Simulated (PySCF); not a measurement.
Energy landscape of H2Li, doublet: collinear Li-H-H surface. Scanned: Li-H distance and H-H distance.

Calculation: UHF/cc-pVTZ (PySCF).

Energy in eV above the lowest grid point; x is the Li-H distance (Å), y the H-H distance (Å).

| y \ x | 1.36 | 1.47 | 1.60 | 1.73 | 1.87 | 2.03 | 2.21 | 2.40 | 2.64 | 2.96 | 3.36 | 3.92 | 4.64 |
|---|---|---|---|---|---|---|---|---|---|---|---|---|---|
| 2.15 | 2.493 | 2.291 | 2.215 | 2.254 | 2.379 | 2.582 | 2.844 | 3.082 | 3.272 | 3.410 | 3.491 | 3.534 | 3.564 |
| 1.81 | 2.563 | 2.355 | 2.271 | 2.301 | 2.413 | 2.595 | 2.815 | 3.004 | 3.160 | 3.277 | 3.347 | 3.386 | 3.412 |
| 1.55 | 2.643 | 2.422 | 2.317 | 2.322 | 2.400 | 2.529 | 2.676 | 2.801 | 2.910 | 2.995 | 3.049 | 3.079 | 3.102 |
| 1.37 | 2.701 | 2.454 | 2.313 | 2.274 | 2.293 | 2.348 | 2.416 | 2.479 | 2.539 | 2.589 | 2.622 | 2.642 | 2.658 |
| 1.22 | 2.690 | 2.399 | 2.197 | 2.088 | 2.031 | 2.005 | 2.000 | 2.003 | 2.009 | 2.014 | 2.015 | 2.015 | 2.014 |
| 1.11 | 2.469 | 2.158 | 1.918 | 1.768 | 1.666 | 1.595 | 1.546 | 1.512 | 1.483 | 1.456 | 1.435 | 1.420 | 1.414 |
| 1.02 | 2.087 | 1.790 | 1.552 | 1.393 | 1.279 | 1.192 | 1.126 | 1.077 | 1.034 | 0.996 | 0.967 | 0.948 | 0.940 |
| 0.94 | 1.712 | 1.428 | 1.199 | 1.044 | 0.929 | 0.839 | 0.767 | 0.713 | 0.664 | 0.620 | 0.587 | 0.566 | 0.557 |
| 0.87 | 1.415 | 1.142 | 0.922 | 0.773 | 0.661 | 0.571 | 0.499 | 0.442 | 0.390 | 0.342 | 0.307 | 0.284 | 0.274 |
| 0.80 | 1.190 | 0.927 | 0.716 | 0.574 | 0.466 | 0.378 | 0.306 | 0.249 | 0.194 | 0.145 | 0.108 | 0.083 | 0.073 |
| 0.74 | 1.091 | 0.836 | 0.634 | 0.497 | 0.394 | 0.309 | 0.238 | 0.180 | 0.125 | 0.074 | 0.036 | 0.011 | 0.000 |
| 0.68 | 1.125 | 0.879 | 0.685 | 0.554 | 0.455 | 0.373 | 0.304 | 0.247 | 0.192 | 0.141 | 0.101 | 0.075 | 0.064 |
| 0.63 | 1.301 | 1.062 | 0.875 | 0.749 | 0.654 | 0.575 | 0.508 | 0.452 | 0.397 | 0.345 | 0.306 | 0.279 | 0.268 |

Points that lie below all their neighbours on the grid: x = 4.64, y = 0.74 on the edge of the grid (0.000 eV); x = 1.60, y = 2.15 on the edge of the grid (2.215 eV). The lowest path on the grid from the first to the second passes x = 1.60, y = 1.55 at 2.317 eV.
